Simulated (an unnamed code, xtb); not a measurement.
One start relaxed at several levels (xtb for GFN2-xTB, else the unnamed code in def2-TZVP; correlated levels with the program's default frozen cores; the unnamed code runs restricted): SiF4, start shape: square pyramidal with the centre at the apex.

```xyz
5

Si     0.1799     0.3813     0.4014
F     -0.1273     1.0526    -1.1540
F     -1.5266     0.1735     0.3083
F      0.0374    -1.2432     0.9533
F      1.4367    -0.3641    -0.5090
```
Charge 0, spin multiplicity 1.

MP2 started from a stationary point reached with B3LYP (VWN5)/def2-TZVP. The start has about C4v symmetry, which a relaxation tends to keep; here the pyramid flattens, and the first stationary point is square planar (D4h) at every level. Saddle points are then followed down their imaginary modes, and whether a run stops on one can hang on numerical noise. Bonds are judged by distance (1.2 times the sum of covalent radii, 1.32 for bridging hydrogen, 1.5 where pieces are held stiffly; atoms across a flat four-ring of two O, N, S or halogen bridges, and doubly bridged s-block atoms, are not joined).

| level | first stationary point | lowering from it (kcal/mol) | final structure | point group | F–Si bonds (Å) | lowest mode (cm⁻¹) | rough cost (core-s, shared machine) |
|---|---|---|---|---|---|---|---|
| GFN2-xTB | first-order saddle, 157i cm⁻¹ | 28.9 | same bonds, tetrahedral | Td | 1.566 | 170 | - |
| PBE | first-order saddle, 212i cm⁻¹ | 58.9 | same bonds, tetrahedral | Td | 1.581 | 248 | 100 |
| B3LYP (VWN5) | first-order saddle, 223i cm⁻¹ | 63.1 | same bonds, tetrahedral | Td | 1.568 | 257 | 200 |
| MP2 | first-order saddle, 231i cm⁻¹ | 66.0 | same bonds, tetrahedral | Td | 1.566 | 261 | 300 (from a pre-relaxed start) |
